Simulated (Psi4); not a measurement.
# U-r2SCAN/def2-TZVP (density fitting, sweep point 3) run of CCl2F (dichlorofluoromethyl radical)

Aim: energy and gradient of CCl2F (dichlorofluoromethyl radical). Input form: a Python script.

Program for the calculation: Psi4 1.11.

**1. The system as given**

CCl2F has 4 atoms, charge 0, and is taken as a doublet. SMILES: `F[C](Cl)Cl`. The coordinates come from a PBE0-D4/def2-TZVP relaxation.

Bond lengths: F1–C2 1.320 Å, C2–Cl3 1.708 Å, C2–Cl4 1.708 Å. Angles: F1–C2–Cl3 113.5°, F1–C2–Cl4 113.5°, Cl3–C2–Cl4 117.7°.

**2. Energy and gradient at U-r2SCAN/def2-TZVP (density fitting, sweep point 3)**

The input, job.py:

```python
import psi4

psi4.set_memory(1600000000)
psi4.set_num_threads(1)
psi4.core.set_output_file('output.dat', False)

molecule = psi4.geometry("""
0 2
F      1.205900    -0.078500     0.647400
C     -0.037200     0.107600     0.242900
Cl    -0.933800    -1.339900     0.108000
Cl    -0.179400     1.250500    -1.018500
symmetry c1
""")

psi4.set_options({
    'basis': 'def2-TZVP',
    'reference': 'uks',
    'scf_type': 'df',
    'guess': 'gwh',
})

E = psi4.gradient('R2SCAN')
print('gradient / Eh bohr^-1')
print(E.np.round(6))
```

Command:

```
$ python job.py
```

output.dat:

```text
gradient() will perform analytic gradient computation.

   => Loading Basis Set <=

    Name: DEF2-TZVP
    Role: ORBITAL
    Keyword: BASIS

         ---------------------------------------------------------
                                   SCF
                              UKS Reference
                        1 Threads,   1525 MiB Core
         ---------------------------------------------------------

  ==> Geometry <==

    Molecular point group: c1
    Full point group: C1

    Geometry (in Angstrom), charge = 0, multiplicity = 2:

       Center              X                  Y                   Z               Mass
    ------------   -----------------  -----------------  -----------------  -----------------
         F            1.369008650333    -0.045544597552     0.812105915475    18.998403162730
         C            0.125908650333     0.140555402448     0.407605915475    12.000000000000
         CL          -0.770691349667    -1.306944597552     0.272705915475    34.968852682000
         CL          -0.016291349667     1.283455402448    -0.853794084525    34.968852682000

  Running in c1 symmetry.

  Rotational constants: A =      0.25034  B =      0.11180  C =      0.07823 [cm^-1]
  Rotational constants: A =   7504.99422  B =   3351.74846  C =   2345.33837 [MHz]
  Nuclear repulsion =  200.857217584245518

[... 127 lines left out ...]
                           Total Energy        Delta E     RMS |[F,P]|
[... 4 lines left out ...]
   @DF-UKS iter   4: -1057.76588149802797   -2.99703e+01   9.53403e-03 ADIIS/DIIS
[... 3 lines left out ...]
   @DF-UKS iter   8: -1058.24841379962731   -4.02783e-02   2.86088e-04 ADIIS/DIIS
[... 3 lines left out ...]
   @DF-UKS iter  12: -1058.24928905707839   -3.25337e-06   6.67907e-06 DIIS
[... 3 lines left out ...]
   @DF-UKS iter  16: -1058.24928960951365   -4.02906e-10   6.55377e-08 DIIS
[... 11 lines left out ...]
   @Spin Contamination Metric:   5.014549497E-03
[... 3 lines left out ...]
   @S   Observed:                5.000000000E-01
[... 50 lines left out ...]
    One-Electron Energy =               -1860.6179309946692229
[... 3 lines left out ...]
    VV10 Nonlocal Energy =                  0.0000000000000000
[... 26 lines left out ...]
 Dipole Z            :          0.1481699           -0.2341562           -0.0859863
[... 57 lines left out ...]
  ==> DFT Potential <==

   => LibXC <=

    Version 7.1.2

   => Composite Functional: R2SCAN <=

    r2SCAN Meta-GGA XC Functional  (0.1021/acs.jpclett.0c02405)

    Deriv               =              1
    GGA                 =           TRUE
    Meta                =           TRUE

    Exchange Hybrid     =          FALSE
    MP2 Hybrid          =          FALSE

   => Exchange Functionals <=

    1.0000   XC_MGGA_X_R2SCAN

   => Correlation Functionals <=

    1.0000   XC_MGGA_C_R2SCAN

   => LibXC Density Thresholds  <==

    XC_MGGA_C_R2SCAN:  1.00E-15
    XC_MGGA_X_R2SCAN:  1.00E-11

   => Molecular Quadrature <=

    Radial Scheme          =       TREUTLER
    Pruning Scheme         =           NONE
    Nuclear Scheme         =       TREUTLER

    Blocking Scheme        =         OCTREE
    BS radius alpha        =              1
    Pruning alpha          =              1
    Radial Points          =             75
    Spherical Points       =            302
    Total Points           =          85116
    Total Blocks           =            687
    Max Points             =            256
    Max Functions          =            129
    Weights Tolerance      =       1.00E-15

  -Total Gradient:
     Atom            X                  Y                   Z
    ------   -----------------  -----------------  -----------------
       1       -0.007839636067     0.001285605307    -0.002297271394
       2        0.004696294772    -0.002782293289    -0.003196016897
       3        0.003364359985     0.005874256566     0.000567053322
       4        0.000342487071    -0.004483339443     0.005060692475

	total time  =          3 seconds =       0.05 minutes
```

Standard output:

```text
gradient / Eh bohr^-1
[[-0.00784   0.001286 -0.002297]
 [ 0.004696 -0.002782 -0.003196]
 [ 0.003364  0.005874  0.000567]
 [ 0.000342 -0.004483  0.005061]]
```

It took 32 s on 1 thread of AMD EPYC 7R13 (Zen 3), shared host; peak memory 0.91 GiB.

**3. Outcome**

At U-r2SCAN/def2-TZVP (density fitting, sweep point 3):

```
                          quantity           value
                      total energy  -1058.24929 Eh
                     dipole moment          0.34 D
HOMO energy (highest over α and β)        -5.80 eV
 LUMO energy (lowest over α and β)        -2.87 eV
                              ⟨S²⟩           0.755
          largest force on an atom      0.425 eV/Å
```

In words: The largest force is 0.43 eV/Å: the shape isn't a stationary point for this species at this level.
